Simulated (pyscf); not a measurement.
`[F][Cu]` + `[OH][SiH3]` → `[SiH3][O][Cu]` + `[FH]` (four-centre exchange; singlet surface; Cu–F, H–O broken, Cu–O, F–H formed). Single points on ωB97X-D3(BJ)/def2-SVP structures (PySCF, gas phase). Energies in eV from the separated reactants.

| level | barrier | reaction energy |
|---|---|---|
| ωB97X-D3(BJ)/def2-TZVP | … | +0.01 |
| r²SCAN/def2-TZVP | -0.57 | +0.05 |
| B3LYP-D3(BJ)/def2-TZVP | -0.52 | +0.07 |
| PBE0-D3(BJ)/def2-TZVP | -0.60 | +0.03 |
| M06-2X/def2-TZVP | -0.79 | +0.05 |
| ωB97M-D3(BJ)/def2-TZVP | … | … |

Question: Fill in the missing entries.

Answer: 
- ωB97X-D3(BJ)/def2-TZVP, barrier: -0.61
- ωB97M-D3(BJ)/def2-TZVP, barrier: -0.54
- ωB97M-D3(BJ)/def2-TZVP, reaction energy: +0.07

On the reactant side the descent ends in an adduct with a Cu–Si, Cu–H contact (not fully relaxed), 1.32 eV under the separated species and 0.71 eV under the saddle at ωB97X-D3(BJ)/def2-TZVP. On the product side the descent ends in a bound adduct, 0.69 eV under the separated species and 0.07 eV under the saddle at ωB97X-D3(BJ)/def2-TZVP. At ωB97X-D3(BJ)/def2-TZVP, r²SCAN, B3LYP-D3(BJ), PBE0-D3(BJ), M06-2X, ωB97M-D3(BJ) the saddle lies under the separated reactants, which points to a path from their complex (located at ωB97X-D3(BJ) alone). At ωB97X-D3(BJ)/def2-TZVP, r²SCAN, B3LYP-D3(BJ), PBE0-D3(BJ), M06-2X, ωB97M-D3(BJ) the saddle lies under the separated products, which points to a path from their complex (located at ωB97X-D3(BJ) alone), and parting the products costs more than the saddle. One saddle was located; it need not be the lowest between these sides.
